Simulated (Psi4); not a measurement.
# H2SO4 (sulfuric acid) at wB97X/def2-SVP

What is the energy change on altering one bond length of H2SO4 (sulfuric acid) at wB97X/def2-SVP? 

The calculation is run with Psi4 1.11.

10 further runs of the same task are left out: 9 that didn't finish, 1 set aside as unsound or not needed.

## 1. Starting point

H2SO4 has 7 atoms, charge 0, and is taken as a singlet. As SMILES, `O=S(=O)(O)O`. Geometry: relaxed at PBE0-D4/def2-TZVP. This is one conformer, not always the lowest.

Bond lengths: O1–S2 1.409 Å, S2–O3 1.426 Å, S2–O4 1.579 Å, S2–O5 1.580 Å, O4–H6 0.966 Å, O5–H7 0.966 Å. Angles: O1–S2–O3 123.8°, O1–S2–O4 106.4°, O1–S2–O5 106.5°, O3–S2–O4 108.0°, O3–S2–O5 107.9°, O4–S2–O5 102.2°, S2–O4–H6 108.8°, S2–O5–H7 108.8°.

## 2. The energy at wB97X/def2-SVP

input.dat reads:

```
memory 2200 mb

molecule molecule1 {
  0 1
  O      0.378560    -1.582120     0.852810
  S     -0.025180    -0.469810     0.088090
  O     -0.941220    -0.546190    -1.001730
  O     -0.574200     0.600630     1.111480
  O      1.296500     0.218440    -0.436390
  H     -1.246070     1.137720     0.671090
  H      1.111610     0.641340    -1.285360
  symmetry c1
}

set basis def2-SVP
set puream true
set e_convergence 1e-09
set d_convergence 1e-08
set scf_type pk
set dft_radial_points 99
set dft_spherical_points 590

e, wfn = energy("wb97x", return_wfn=True)
oeprop(wfn, "DIPOLE", "LOWDIN_CHARGES", "MULLIKEN_CHARGES", title="WB97X")
print_variables()
```

The run is started by

```console
psi4 -i input.dat -o output.dat -n 1
```

output.dat:

```text
[...]
  Running in c1 symmetry.
[...]
  Nuclear repulsion =  290.883803720811159
[...]
  Multiplicity = 1
[...]
  Nalpha       = 25
  Nbeta        = 25
[...]
    Number of basis functions: 84
[...]
   @RKS iter   1:  -699.39275353587072    7.02136e-01   1.18918e-02 DIIS/ADIIS
[...]
   @RKS iter  12:  -699.77311737886112   -1.81899e-12   3.77875e-09 DIIS
[...]
    Orbital Energies [Eh]
    ---------------------
    Doubly Occupied:
       1A    -89.122597     2A    -19.282747     3A    -19.282647
       4A    -19.224561     5A    -19.215987     6A     -8.294049
       7A     -6.261949     8A     -6.261248     9A     -6.259402
      10A     -1.344724    11A     -1.208924    12A     -1.183208
      13A     -1.170263    14A     -0.824501    15A     -0.745894
      16A     -0.661523    17A     -0.631071    18A     -0.605629
      19A     -0.552704    20A     -0.538229    21A     -0.506431
      22A     -0.491492    23A     -0.453552    24A     -0.447358
      25A     -0.436557
[...]
  @RKS Final Energy:  -699.77311737886112
   => Energetics <=
    Nuclear Repulsion Energy =            290.8838037208111587
    One-Electron Energy =               -1541.0214947981608020
    Two-Electron Energy =                 595.2516797586204120
    DFT Exchange-Correlation Energy =     -44.8871060601318490
    Empirical Dispersion Energy =           0.0000000000000000
    VV10 Nonlocal Energy =                  0.0000000000000000
    Total Energy =                       -699.7731173788611159
[...]
 Multipole Moments:
 ------------------------------------------------------------------------------------
     Multipole            Electronic (a.u.)      Nuclear  (a.u.)        Total (a.u.)
 ------------------------------------------------------------------------------------
 L = 1.  Multiply by 2.5417464519 to convert [e a0] to [Debye]
 Dipole X            :         -0.0689737           -0.1575680           -0.2265417
 Dipole Y            :         -0.8726063            2.3189732            1.4463670
 Dipole Z            :          0.1372709           -0.7790709           -0.6418000
 Magnitude           :                                                    1.5985011
[...]
  Mulliken Charges: (a.u.)
   Center  Symbol    Alpha    Beta     Spin     Total
       1     O     4.19680  4.19680  0.00000 -0.39360
       2     S     7.47595  7.47595  0.00000  1.04810
       3     O     4.22540  4.22540  0.00000 -0.45080
       4     O     4.15627  4.15627  0.00000 -0.31255
       5     O     4.15657  4.15657  0.00000 -0.31313
       6     H     0.39454  0.39454  0.00000  0.21093
       7     H     0.39447  0.39447  0.00000  0.21106
   Total alpha = 25.00000, Total beta = 25.00000, Total charge = -0.00000
  Lowdin Charges: (a.u.)
[...]
```

Wall time 11 s (1 thread of Intel Xeon 6975P-C (Granite Rapids), shared host); peak memory 1.1 GiB.

## 3. The distorted shape: energy and gradient at wB97X/def2-SVP

h2o4s.json reads:

```json
{
 "schema_name": "qcschema_input",
 "schema_version": 1,
 "molecule": {
  "schema_name": "qcschema_molecule",
  "schema_version": 2,
  "symbols": ["O", "S", "O", "O", "O", "H", "H"],
  "geometry": [2.10023595, -2.87430367, 3.25915773, 1.33727792, -0.77234241, 1.81404637, -1.77864802, -1.03214951, -1.89299535, 0.29978048, 1.25049603, 3.74797319, 3.83489114, 0.5282616, 0.82292281, -0.96986981, 2.26544903, 2.9157567, 3.48549968, 1.32742678, -0.78139797],
  "molecular_charge": 0,
  "molecular_multiplicity": 1,
  "fix_symmetry": "c1",
  "fix_com": true,
  "fix_orientation": true
 },
 "driver": "gradient",
 "model": {
  "method": "wb97x",
  "basis": "def2-SVP"
 },
 "keywords": {
  "reference": "rks",
  "puream": true,
  "e_convergence": 1e-09,
  "d_convergence": 1e-08,
  "scf_type": "pk",
  "dft_radial_points": 99,
  "dft_spherical_points": 590,
  "scf_properties": ["WIBERG_LOWDIN_INDICES", "MULLIKEN_CHARGES", "DIPOLE"]
 }
}
```

The run is started by

```console
psi4 --qcschema h2o4s.json -n 1 --memory 2200MB
```

stdout, shortened:

```text
[...]
  Running in c1 symmetry.
[...]
  Nuclear repulsion =  257.002557921669506
[...]
  Multiplicity = 1
[...]
  Nalpha       = 25
  Nbeta        = 25
[...]
    Number of basis functions: 84
[...]
   @RKS iter   1:  -698.70880992977618    3.97595e-01   1.46655e-02 DIIS/ADIIS
[...]
   @RKS iter  18:  -699.55482136327475   -1.88720e-11   8.19282e-09 DIIS
[...]
  @RKS Final Energy:  -699.55482136327475
   => Energetics <=
    Nuclear Repulsion Energy =            257.0025579216695064
    One-Electron Energy =               -1473.8605059972751405
    Two-Electron Energy =                 561.9870432123457249
    DFT Exchange-Correlation Energy =     -44.6839165000148171
    Empirical Dispersion Energy =           0.0000000000000000
    VV10 Nonlocal Energy =                  0.0000000000000000
    Total Energy =                       -699.5548213632747547
[...]
 Multipole Moments:
 ------------------------------------------------------------------------------------
     Multipole            Electronic (a.u.)      Nuclear  (a.u.)        Total (a.u.)
 ------------------------------------------------------------------------------------
 L = 1.  Multiply by 2.5417464519 to convert [e a0] to [Debye]
 Dipole X            :        -59.5165178           59.5621530            0.0456352
 Dipole Y            :         27.2658471          -25.7861672            1.4796800
 Dipole Z            :        -78.9765809           78.6555677           -0.3210133
 Magnitude           :                                                    1.5147887
[...]
  Mulliken Charges: (a.u.)
   Center  Symbol    Alpha    Beta     Spin     Total
       1     O     4.19986  4.19986  0.00000 -0.39971
       2     S     7.56297  7.56297  0.00000  0.87405
       3     O     4.13502  4.13502  0.00000 -0.27005
[...]
  -Total Gradient:
     Atom            X                  Y                   Z
    ------   -----------------  -----------------  -----------------
       1       -0.013072029184     0.037991486502    -0.025235143739
       2        0.051178933234     0.002062996575     0.061441503383
       3       -0.032295792576    -0.006566640892    -0.037402511419
       4        0.006486052366    -0.016695924490    -0.011998478325
       5       -0.016414532414    -0.011992386479     0.006994721790
       6        0.004204822753    -0.002772593718     0.000877631581
       7       -0.000466907767    -0.001756948761     0.004797160599
[...]
```

The result, in JSON:

```text
{
 "driver": "gradient",
 "model": {
  "method": "wb97x",
  "basis": "def2-SVP"
 },
 "success": true,
 "return_result": [-0.013072029184259037, 0.03799148650227413, -0.02523514373880087, 0.05117893323382458, 0.0020629965754341145, 0.06144150338323179, -0.03229579257601728, -0.006566640891789775, -0.03740251141872481, 0.006486052366293765, -0.016695924489855015, -0.011998478325341566, -0.01641453241393198, -0.011992386478788995, 0.00699472178981328, 0.004204822753201859, -0.002772593718130295, 0.0008776315807939999, -0.000466907767301572, -0.0017569487609837425, 0.004797160599215394],
 "properties": {
  "calcinfo_nbasis": 84,
  "calcinfo_nmo": 84,
  "calcinfo_nalpha": 25,
  "calcinfo_nbeta": 25,
  "calcinfo_natom": 7,
  "nuclear_repulsion_energy": 257.0025579216695,
  "return_energy": -699.5548213632748,
  "return_gradient": [-0.013072029184259037, 0.03799148650227413, -0.02523514373880087, 0.05117893323382458, 0.0020629965754341145, 0.06144150338323179, -0.03229579257601728, -0.006566640891789775, -0.03740251141872481, 0.006486052366293765, -0.016695924489855015, -0.011998478325341566, -0.01641453241393198, -0.011992386478788995, 0.00699472178981328, 0.004204822753201859, -0.002772593718130295, 0.0008776315807939999, -0.000466907767301572, -0.0017569487609837425, 0.004797160599215394],
  "scf_one_electron_energy": -1473.8605059972751,
  "scf_two_electron_energy": 561.9870432123457,
  "scf_xc_energy": -44.68391650001482,
  "scf_dipole_moment": [0.04563515162860199, 1.4796799598675747, -0.32101325123434776],
  "scf_total_energy": -699.5548213632748,
  "scf_total_gradient": [-0.013072029184259037, 0.03799148650227413, -0.02523514373880087, 0.05117893323382458, 0.0020629965754341145, 0.06144150338323179, -0.03229579257601728, -0.006566640891789775, -0.03740251141872481, 0.006486052366293765, -0.016695924489855015, -0.011998478325341566, -0.01641453241393198, -0.011992386478788995, 0.00699472178981328, 0.004204822753201859, -0.002772593718130295, 0.0008776315807939999, -0.000466907767301572, -0.0017569487609837425, 0.004797160599215394],
  "scf_iterations": 18
 }
}
```

It took 17 s on 1 thread of Intel Xeon 6975P-C (Granite Rapids), shared host; peak memory 1.1 GiB.

## 4. Outcome

Level: wB97X/def2-SVP.

| quantity | value |
| --- | --- |
| first shape: total energy | -699.77312 Eh |
| first shape: dipole moment | 4.06 D |
| first shape: HOMO energy | -11.88 eV |
| first shape: LUMO energy | 2.84 eV |
| first shape: HOMO–LUMO gap | 14.72 eV |
| distorted shape: total energy | -699.55482 Eh |
| distorted shape: dipole moment | 3.85 D |
| distorted shape: HOMO energy | -10.80 eV |
| distorted shape: LUMO energy | -2.39 eV |
| distorted shape: HOMO–LUMO gap | 8.41 eV |
| distorted shape: largest force on an atom | 4.113 eV/Å |
| energy change with the S2–O3 bond stretched from 1.426 to 2.566 Å | 5.940 eV |

In words: With the S2–O3 bond stretched from 1.426 to 2.566 Å the energy rises by 5.94 eV (573 kJ/mol). The first shape isn't relaxed at this level, so the change isn't measured from a minimum. A restricted reference can't describe the breaking bond well at this length. Mulliken charges (distorted shape) run from -0.40 on O1 to +0.87 on S2.
